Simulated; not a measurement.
Input for the program: R-RI-MP2/aug-cc-pVQZ on CH2O (SMILES C=O). Files ending in .json are basis or fitting sets from the Basis Set Exchange.

Input:
```yaml
crystal:
  periodic: [false, false, false]
  atoms:
    - {symbol: C, position_ang: [-0.38907432, 0.41972449, 3.21131316]}
    - {symbol: O, position_ang: [-0.47166722, -0.77692420, 3.15020069]}
    - {symbol: H, position_ang: [-1.28265088, 1.06747595, 3.27483332]}
    - {symbol: H, position_ang: [0.58541601, 0.94172355, 3.21160048]}
basis:
  gaussian:
    orbitals: aug-cc-pVQZ
    fitting: {mean_field: def2-universal-JKFIT, correlation: aug-cc-pVQZ-RIFIT.json}
magnetization: {spin_polarized: false}
correlation: {method: mp2, electrons: outside_noble_gas}
scf: {lower_state_search: off}
```

Q: Give the final energy of this run.

A: -114.3483 hartree.
